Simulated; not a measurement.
Cost against result

The pair of NH₄⁺ (SMILES [NH4+], atoms 1–5) and CO₂ (SMILES O=C=O, atoms 6–8), both closed shells, in one local arrangement (a lower one may exist), relaxed at PBE0-D4/def2-TZVP:

```xyz
8
angstrom
N -0.0199 -0.0998 -1.4907
H -0.2825 0.8024 -1.8919
H -0.6984 -0.8072 -1.7790
H -0.0054 -0.0310 -0.4577
H 0.9067 -0.3630 -1.8310
O 0.0451 0.2453 3.6325
C 0.0333 0.1667 2.4915
O 0.0213 0.0865 1.3264
```

Interaction energies are counterpoise-corrected; the time is that of the whole pair.

Basis: as named in each row; cores frozen in the correlated methods. B3LYP uses VWN-RPA correlation. Extrapolation: Hartree–Fock as exp(−7.88 √X), correlation as X^−2.97.

Times are rough, for one single point on 4 threads of a shared host (Arm Neoverse V1).

The estimate by CCSD(T) at an estimated basis limit (MP2 extrapolated from triple and quadruple zeta, plus CCSD(T) − MP2 in triple zeta) is -0.418 eV.

```csv
method,basis,time (s),interaction energy (eV),method less estimate
HF,STO-3G,under 1,-0.519,-0.101
PBE-D4,STO-3G,under 1,-0.630,-0.212
SPW92,def2-SVP,under 1,-0.580,-0.162
B3LYP-D4,6-31G,under 1,-0.571,-0.153
PBE-D4,def2-SVP,under 1,-0.476,-0.058
PBE0-D4,def2-SVP,under 1,-0.473,-0.055
CCSD(T),def2-SVP,1,-0.417,0.002
PBE-D4,def2-TZVPPD,1,-0.436,-0.018
wB97M-V,def2-SVP,2,-0.477,-0.059
BLYP-D4,def2-TZVPPD,2,-0.432,-0.013
revPBE-D4,def2-TZVPPD,2,-0.404,0.014
HSE06-D4,def2-TZVPPD,2,-0.430,-0.011
PBE0-D4,def2-TZVPPD,2,-0.431,-0.012
B3LYP-D4,def2-TZVPPD,2,-0.438,-0.020
r2SCAN-D4,def2-TZVPPD,3,-0.408,0.010
B2PLYP,def2-TZVPPD,3,-0.408,0.010
wB97X-V,def2-TZVPPD,4,-0.417,0.001
B97M-V,def2-TZVPPD,6,-0.418,0.000
wB97M-V,def2-TZVPPD,6,-0.419,-0.001
MP2,def2-QZVPPD,11,-0.410,0.008
CCSD(T),def2-TZVPPD,68,-0.405,0.013
```

The T1 diagnostic stays at or below 0.019.
